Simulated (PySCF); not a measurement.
Electrostatic solvation of a mixed set.

All values: PBE0/pcSseg-1 (PySCF, non-relativistic), each on one gas-phase PBE0-D3(BJ)/def2-SVP geometry that isn't relaxed in the solvent. The solvent is an IEF-PCM continuum (van der Waals radii × 1.2). Only the electrostatic response of the medium enters.

Problem. Order them by E(solvent) − E(gas) in chloroform (ε = 4.711), most negative first (kJ/mol).
A. `[O:1]=[C:2]([SiH2:3][SiH2:4][O:5][SiH3:6])[C:7]([F:8])([F:9])[F:10]` with O1–C2–Si3–Si4 -82°, C2–Si3–Si4–O5 179°, Si3–Si4–O5–Si6 58°
B. `[CH2:1]=[C:2]1[CH:3]=[C:4]([C:5]([F:6])([F:7])[F:8])/[C:9]1=[CH:10]\[O:11][CH3:12]` with C9–C10–O11–C12 176°
C. `[CH:1]#[C:2][P@:3]([CH3:4])(=[NH:5])[CH2:6][C:7]([CH3:8])=[O:9]` with C2–P3–C6–C7 -178°, P3–C6–C7–C8 -91°
D. `[BH2:1][PH:2][SiH2:3][C:4]([CH3:5])([CH3:6])[CH3:7]` with H–B1–P2–Si3 -141° and 46°, B1–P2–Si3–C4 -163°
E. `c1[nH]ccc1`

Solution. C (-33.1), B (-18.1), E (-17.2), A (-10.5), D (-4.9).

```tsv
SMILES	charge	ΔE (kJ/mol)	polarisation term (kJ/mol)	HOMO shift (eV)	dipole gas (D)	dipole solvent (D)	atoms
C#C[P@](C)(=N)CC(C)=O	0	-33.1	-36.6	-0.11	3.13	3.89	19
C=C1C=C(C(F)(F)F)/C1=C\OC	0	-18.1	-20.3	+0.04	3.48	4.16	19
c1cc[nH]c1	0	-17.2	-19.0	-0.09	1.99	2.47	10
O=C([SiH2][SiH2]O[SiH3])C(F)(F)F	0	-10.5	-11.4	+0.07	2.60	3.01	17
BP[SiH2]C(C)(C)C	0	-4.9	-5.4	+0.03	1.86	2.26	21
```

The polarisation term is half the interaction of the solute with the induced surface charges.

Run times: 10 timed runs behind this (PBE0/pcSseg-1 NMR shielding; inputs of 10 to 21 atoms) took 8.9 s to 2.3 min of wall time each (median 63 s), on 1 to 2 threads of various Arm Neoverse and Intel Xeon processors (where recorded). Some hosts were shared with other jobs, which can slow a run.
